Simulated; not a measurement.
Smallest direct gap on the k points sampled of zinc-blende CdSe at several levels of theory

No measured value is used here.

```csv
level (code),value (eV),cell (Å³/atom)
LDA+SOC,0.24,27.71
PBE,0.50,29.73
PBEsol,0.48,28.12
PBE-D4,0.58,28.55
r²SCAN+rVV10,1.02,28.39
HSE06,1.47,28.99
PBE0,2.06,28.91
r²SCANh,1.56,28.70
Hartree–Fock,7.19,31.26
```

Computed values are for a static lattice. Spin–orbit coupling is included only where a level's name says +SOC; with heavier elements it mostly lowers gaps and can invert bands.  Hartree–Fock: the cell is over a tenth larger than the published one: the level's own overestimate, in the same zinc-blende structure. Values are at the level's own relaxed cell; LDA+SOC at a fixed cell, not relaxed at this level and not confirmed as the measured one. Cutoffs and k meshes differ between the levels. The program's density-functional and Hartree–Fock values are scalar-relativistic unless marked +SOC, with PAW data made under PBE.

The program is a quantum-chemistry and plane-wave code.
